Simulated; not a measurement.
Calculated with an electronic-structure code (gas phase, PBE0-D4/def2-TZVP geometries, no zero-point term in ΔE). CCSD(T)/CBS adds triple-zeta CCSD(T) − MP2 to the extrapolated MP2 energy (def2 sets, frozen cores). This one scheme is used for every species. DFT in def2-TZVPP. B3LYP here is the variant with VWN-RPA as its local correlation; programs differ in this. HSE06 is defined as in plane-wave codes. Triplets are unrestricted, without spin–orbit coupling.

Consider the formal loss of a carbene: `C/C=C(/C)F` → `C=C(C)F` + `[CH2]` (triplet).

`C/C=C(/C)F`:

Cartesian coordinates in Å:
```
C -1.334 1.170 0.818
C -0.469 -0.003 0.520
C 0.436 -0.067 -0.445
C 1.328 -1.194 -0.799
F 0.628 0.999 -1.255
H -1.174 1.526 1.841
H -1.136 1.996 0.136
H -2.394 0.907 0.737
H -0.574 -0.891 1.134
H 1.157 -2.040 -0.135
H 2.377 -0.892 -0.723
H 1.153 -1.512 -1.830
```

`C=C(C)F`:

Cartesian coordinates in Å:
```
C 0.484 -1.294 0.285
C -0.363 -0.298 0.100
C -0.076 1.107 -0.268
F -1.684 -0.517 0.250
H 0.131 -2.281 0.554
H 1.545 -1.129 0.167
H -0.578 1.364 -1.205
H -0.453 1.785 0.502
H 0.995 1.263 -0.385
```

`[CH2]` (triplet):

Z-matrix (Å, degrees):
```
C
H 1 1.079
H 1 1.079 2 134.9
```

Q: Is it downhill or uphill in electronic energy at CCSD(T)/CBS, and by how much? (Best estimate.)

A: Computed: Uphill: ΔE = +4.60 eV.

Q: What do these levels give: LDA (SPW92), PBE-D4, r2SCAN-D4, PBE0-D4, B3LYP-D4, r2SCAN, HSE06, RPA@PBE/def2-TZVPP, HF/def2-SVP, MP2/def2-TZVPP, HF/def2-QZVPP, CCSD/CBS(def2)? (An estimate is asked.)

A: Computed: LDA (SPW92) 5.40, PBE-D4 4.68, r2SCAN-D4 4.37, PBE0-D4 4.59, B3LYP-D4 4.52, r2SCAN 4.36, HSE06 4.55, RPA@PBE/def2-TZVPP 4.41, HF/def2-SVP 3.17, MP2/def2-TZVPP 4.62, HF/def2-QZVPP 3.06, CCSD/CBS(def2) 4.48 eV.

Q: What do rigid-rotor, harmonic-oscillator terms from PBE0-D4/def2-TZVP frequencies (298.15 K, 1 bar) make of the CCSD(T)/CBS value? (An estimate is asked.)

A: The calculation gave: ΔZPE = -0.30 eV, ΔH = +4.36 eV, ΔS = 160 J/(mol·K), ΔG = +3.86 eV. Open shells count their whole term as degenerate.

Largest T1 diagnostic among the species: 0.011.

In def2-TZVPP, CCSD(T) changes the Hartree–Fock value by +1.42 eV (the triples alone add +0.12 eV) and MP2 changes it by +1.56 eV. From BLYP to BHLYP (50 % exact exchange), in def2-TZVPP and without D4, ΔE moves by −0.05 eV.

Wall-clock times of runs on species here (3 to 12 atoms): PBE-D4/def2-TZVPP single point (3 runs), 0.5 to 1.3 s each on 2 to 4 threads; CCSD(T)/def2-SVP single point (3 runs), 0.46 to 2.4 s each on 2 to 4 threads; r2SCAN-D4/def2-TZVPP single point (3 runs), 0.91 to 2.5 s each on 2 to 4 threads; CCSD(T)/def2-QZVPP single point, 5.5 s on 2 threads; MP2/def2-QZVPP single point (2 runs), 9.5 to 12 s each on 4 threads; PBE0-D4/def2-TZVP vibrational analysis (3 runs), 1.9 to 74 s each on 2 to 4 threads. They ran on various AMD EPYC, Arm Neoverse and Intel Xeon processors. The hosts were shared with other jobs. The program was a development build.
